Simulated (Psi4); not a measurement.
# C2H6Si (SMILES C[Si]C): B2PLYP/def2-SVP (density fitting, density fitting for correlation, sweep point 8)

Aim: the vertical ionisation energy of C2H6Si at B2PLYP/def2-SVP (density fitting, density fitting for correlation, sweep point 8), from 2 runs. 

The calculation is run with Psi4 1.11.

4 further runs of the same task are left out: 4 set aside as unsound or not needed. Runs told in other sessions of the task aren't counted.

### 1 Starting point

The species is C2H6Si (9 atoms), meant as a singlet with charge 0. As SMILES, `C[Si]C`. Geometry: relaxed at PBE0-D4/def2-TZVP.

Bond lengths: C1–Si2 1.896 Å, Si2–C3 1.896 Å, C1–H4 1.102 Å, C1–H5 1.091 Å, C1–H6 1.095 Å, C3–H7 1.095 Å, C3–H8 1.091 Å, C3–H9 1.102 Å. Some angles: C1–Si2–C3 97.8°, Si2–C1–H4 105.3°, Si2–C1–H5 113.7°, Si2–C1–H6 114.0°, Si2–C3–H7 113.9°, Si2–C3–H8 113.7°, Si2–C3–H9 105.3°, H4–C1–H5 107.1°, H4–C1–H6 106.4°, H5–C1–H6 109.8°.

### 2 The energy at B2PLYP/def2-SVP (density fitting, density fitting for correlation, sweep point 8)

File calc.inp:

```
memory 1.6 GB

molecule molecule1 {
  C     -0.527400     1.047300    -0.805300
  Si     0.896800    -0.199700    -0.912800
  C      0.601900    -1.069400     0.746000
  H     -1.430700     0.480400    -1.082200
  H     -0.439700     1.875000    -1.511000
  H     -0.703500     1.436700     0.202600
  H     -0.455600    -1.193000     1.001000
  H      1.117900    -2.026600     0.837300
  H      1.028800    -0.397000     1.507100
  symmetry c1
}

set basis def2-SVP
set reference rks
set puream true
set scf_type df
set num_frozen_docc 7
set dft_radial_points 250
set dft_spherical_points 1202

result, w = energy("b2plyp", return_wfn=True)
print_variables()
```

Launch:

```sh
$ psi4 -i calc.inp -o calc.out -n 1
```

calc.out:

```text
[...]
  Running in c1 symmetry.
[...]
  Nuclear repulsion =   97.704789447202899
[...]
  Multiplicity = 1
[...]
  Nalpha       = 16
  Nbeta        = 16
[...]
    Number of basis functions: 76
[...]
   @DF-RKS iter   1:  -368.52222941305928   -4.65311e-01   8.67861e-03 DIIS/ADIIS
[...]
   @DF-RKS iter   7:  -368.75880555911380   -4.61904e-08   7.03530e-07 DIIS
[...]
    Orbital Energies [Eh]
    ---------------------
    Doubly Occupied:
       1A    -67.212458     2A    -10.602049     3A    -10.602018
       4A     -5.624962     5A     -3.884304     6A     -3.878709
       7A     -3.876362     8A     -0.807848     9A     -0.771619
      10A     -0.514080    11A     -0.480897    12A     -0.474922
      13A     -0.453507    14A     -0.451428    15A     -0.353708
      16A     -0.248068
[...]
  @DF-RKS Final Energy:  -368.75880555911380
   => Energetics <=
    Nuclear Repulsion Energy =             97.7047894472028986
    One-Electron Energy =                -700.8340791790220692
    Two-Electron Energy =                 250.5916631302736164
    DFT Exchange-Correlation Energy =     -16.2211789575682346
    Empirical Dispersion Energy =           0.0000000000000000
    VV10 Nonlocal Energy =                  0.0000000000000000
    Total Energy =                       -368.7588055591137959
[...]
 Multipole Moments:
 ------------------------------------------------------------------------------------
     Multipole            Electronic (a.u.)      Nuclear  (a.u.)        Total (a.u.)
 ------------------------------------------------------------------------------------
 L = 1.  Multiply by 2.5417464519 to convert [e a0] to [Debye]
 Dipole X            :          2.8903692           -3.2500799           -0.3597107
 Dipole Y            :         -0.6334901            0.7124682            0.0789782
 Dipole Z            :         -2.9666790            3.3359784            0.3692994
 Magnitude           :                                                    0.5215471
[...]
```

Run time: 61 s. Hardware: 1 thread of Intel Xeon Platinum 8259CL at 2.50GHz (Skylake/Cascade Lake), shared host; peak memory 1.4 GiB.

### 3 The doublet cation

File input.dat:

```
memory 1600 MB

molecule {
  1 2
  C     -0.527400     1.047300    -0.805300
  Si     0.896800    -0.199700    -0.912800
  C      0.601900    -1.069400     0.746000
  H     -1.430700     0.480400    -1.082200
  H     -0.439700     1.875000    -1.511000
  H     -0.703500     1.436700     0.202600
  H     -0.455600    -1.193000     1.001000
  H      1.117900    -2.026600     0.837300
  H      1.028800    -0.397000     1.507100
  symmetry c1
}

set {
  basis                def2-SVP
  reference            uks
  puream               true
  scf_type             df
  num_frozen_docc      7
  dft_radial_points    250
  dft_spherical_points 1202
  maxiter              100
}

e = energy('b2plyp')
```

Launch:

```sh
$ psi4 input.dat output.dat -n 1
```

output.dat:

```text
[...]
  Running in c1 symmetry.
[...]
  Nuclear repulsion =   97.704789447202899
[...]
  Multiplicity = 2
[...]
  Nalpha       = 16
  Nbeta        = 15
[...]
    Number of basis functions: 76
[...]
   @DF-UKS iter   1:  -368.24671489083499   -1.89797e-01   8.19268e-03 DIIS/ADIIS
[...]
   @DF-UKS iter   9:  -368.47159161811754   -3.39739e-08   3.61554e-07 DIIS
[...]
   @S^2 Observed:                7.550387905E-01
[...]
    Orbital Energies [Eh]
    ---------------------
    Alpha Occupied:
       1A    -67.522869     2A    -10.830729     3A    -10.830696
       4A     -5.932665     5A     -4.190510     6A     -4.190465
       7A     -4.182876     8A     -1.036238     9A     -0.990835
      10A     -0.770372    11A     -0.696352    12A     -0.688198
      13A     -0.668320    14A     -0.662971    15A     -0.591190
      16A     -0.546820
    Alpha Virtual:
      17A     -0.278284    18A     -0.133458    19A     -0.091624
      20A     -0.028095    21A     -0.012025    22A     -0.008122
      23A      0.005463    24A      0.014961    25A      0.028022
[...]
  @DF-UKS Final Energy:  -368.47159161811754
   => Energetics <=
    Nuclear Repulsion Energy =             97.7047894472028986
    One-Electron Energy =                -692.8562297044529714
    Two-Electron Energy =                 242.7611309177410703
    DFT Exchange-Correlation Energy =     -16.0812822786084944
    Empirical Dispersion Energy =           0.0000000000000000
    VV10 Nonlocal Energy =                  0.0000000000000000
    Total Energy =                       -368.4715916181175430
  UHF NO Occupations:
  HONO-2 :   14  A 1.9992370
  HONO-1 :   15  A 1.9983825
[...]
 Multipole Moments:
 ------------------------------------------------------------------------------------
     Multipole            Electronic (a.u.)      Nuclear  (a.u.)        Total (a.u.)
 ------------------------------------------------------------------------------------
 L = 1.  Multiply by 2.5417464519 to convert [e a0] to [Debye]
 Dipole X            :          3.5100344           -3.2500799            0.2599545
 Dipole Y            :         -0.7696984            0.7124682           -0.0572302
 Dipole Z            :         -3.6038780            3.3359784           -0.2678996
 Magnitude           :                                                    0.3776530
[...]
```

It took 1.9 min on 1 thread of Intel Xeon Platinum 8259CL at 2.50GHz (Skylake/Cascade Lake), shared host; peak memory 1.4 GiB.

### 4 Summary of results

At B2PLYP/def2-SVP (density fitting, density fitting for correlation, sweep point 8), 7 core orbitals frozen:

| quantity | value |
| --- | --- |
| singlet C2H6Si: total energy | -368.88318 Eh |
| singlet C2H6Si: HOMO energy (SCF part's orbitals) | -6.75 eV |
| singlet C2H6Si: LUMO energy (SCF part's orbitals) | -0.71 eV |
| singlet C2H6Si: HOMO–LUMO gap (SCF part's orbitals) | 6.04 eV |
| doublet cation: total energy | -368.58822 Eh |
| doublet cation: HOMO energy (SCF part's orbitals) (highest over α and β) | -14.88 eV |
| doublet cation: LUMO energy (SCF part's orbitals) (lowest over α and β) | -8.87 eV |
| doublet cation: ⟨S²⟩ | 0.755 |
| vertical ionisation energy (to the doublet cation) | 8.026 eV |

**Reading.** The vertical ionisation energy comes to 8.03 eV (774 kJ/mol). −ε(HOMO) before ionisation, 6.75 eV, is 1.28 eV below this ionisation energy.
